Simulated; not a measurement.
Input (PBE0/def2-QZVPP): A basis named .json is the Basis Set Exchange file of that set.

Input:
```yaml
crystal:
  periodic: [false, false, false]
  atoms:
    - {symbol: C, position_ang: [-0.00304570, -0.15641480, 2.06744886]}
    - {symbol: C, position_ang: [-0.00102067, -0.05592749, 0.70608771]}
    - {symbol: C, position_ang: [0.00080695, 0.03228757, -0.51321328]}
    - {symbol: C, position_ang: [0.00285697, 0.15186452, -1.95874397]}
    - {symbol: H, position_ang: [-0.93121596, -0.20490266, 2.62122401]}
    - {symbol: H, position_ang: [0.92347531, -0.19046764, 2.62504838]}
    - {symbol: H, position_ang: [-0.00468476, 1.20230164, -2.26611604]}
    - {symbol: H, position_ang: [0.89181721, -0.31201186, -2.39299250]}
    - {symbol: H, position_ang: [-0.87697708, -0.32577834, -2.39663976]}
basis:
  gaussian:
    orbitals: def2-QZVPP.json
hamiltonian:
  xc: {name: PBE0}
magnetization: {spin_polarized: true, initial_magnetization: 1}
```

End of the output:

```
integrals: 0.26 GiB planned
998 factors; their error is unknown
mean field: 3.24 GiB planned
mean field evaluation 1: about -4215.6713 eV, gradient 3.9e1 eV
mean field evaluation 2: about -4216.3121 eV, gradient 3.6e1 eV
mean field evaluation 4: about -4223.0820 eV, gradient 2.9e0 eV
mean field evaluation 8: about -4223.1232 eV, gradient 1.4e-1 eV
mean field evaluation 16: about -4223.1249 eV, gradient 5.9e-4 eV
mean field -4223.12489591 eV, -155.1969773879 hartree, gradient 2.7e-5 eV, S^2 0.775429; 0 other end points of the search recorded, 0 dependent functions left out
reference -4223.12493393 eV, -155.1969787849 hartree; 15, 14 occupied and 363, 364 virtual orbitals, 998 factors
Total energy: -4223.12493393 eV, -155.1969787849 hartree
```
